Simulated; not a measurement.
Input (CCSD(T)/cc-pwCVTZ): A basis named .json is the Basis Set Exchange file of that set.

Input:
```yaml
crystal:
  periodic: [false, false, false]
  atoms:
    - {symbol: C, position_ang: [-1.12170049, -0.06477832, -0.00321981]}
    - {symbol: S, position_ang: [0.70892160, 0.04094030, 0.00203494]}
    - {symbol: H, position_ang: [-1.49834475, -0.72773810, -0.79531264]}
    - {symbol: H, position_ang: [-1.51919535, -0.45321230, 0.94541316]}
    - {symbol: H, position_ang: [-1.59500260, 0.91457557, -0.16334069]}
basis:
  gaussian:
    orbitals: cc-pwCVTZ.json
total_charge: -1
magnetization: {spin_polarized: false}
correlation: {method: ccsd_t, electrons: outside_noble_gas}
```

Output:

```
WARN dft: RAYON_NUM_THREADS=1 ignored (pool sized by the plan → 1); use --threads N
Functional definition: HF
integrals: 0.31 GiB planned
828 factors; integrals over basis functions are off by at most 9.1e-4 eV
mean field: 0.35 GiB planned
mean field evaluation 1: about -11894.7612 eV, gradient 1.9e1 eV
mean field evaluation 2: about -11894.7662 eV, gradient 1.9e1 eV
mean field evaluation 4: about -11895.9355 eV, gradient 2.2e0 eV
mean field evaluation 8: about -11895.9568 eV, gradient 1.3e-4 eV
mean field evaluation 16: about -11895.9306 eV, gradient 2.2e0 eV
mean field -11895.95684390 eV, -437.1683506443 hartree, gradient 3.2e-6 eV, S^2 0.000000; 0 other end points of the search recorded, 0 dependent functions left out
6 core orbitals not correlated
reference -11895.95684390 eV, -437.1683506443 hartree; 7, 7 occupied and 131, 131 virtual orbitals, 828 factors
second order -10.10777914 eV of doubles, -0.00000000 eV of singles
coupled cluster: 0.59 GiB planned
cycle   1  -10.57627289 eV  change   -4.7e-1 eV  update   6.5e-2
cycle   2  -10.84552984 eV  change   -2.7e-1 eV  update   1.9e-2
cycle   3  -10.87997785 eV  change   -3.4e-2 eV  update   6.9e-3
cycle   4  -10.87929557 eV  change    6.8e-4 eV  update   1.7e-3
cycle   5  -10.87926632 eV  change    2.9e-5 eV  update   5.6e-4
cycle   6  -10.87917088 eV  change    9.5e-5 eV  update   1.8e-4
cycle   7  -10.87915453 eV  change    1.6e-5 eV  update   7.2e-5
cycle   8  -10.87916404 eV  change   -9.5e-6 eV  update   2.3e-5
cycle   9  -10.87915977 eV  change    4.3e-6 eV  update   7.0e-6
perturbative correction -0.46412494 eV, -0.0170562770 hartree
Total energy: -11907.30012862 eV, -437.5852086687 hartree
```
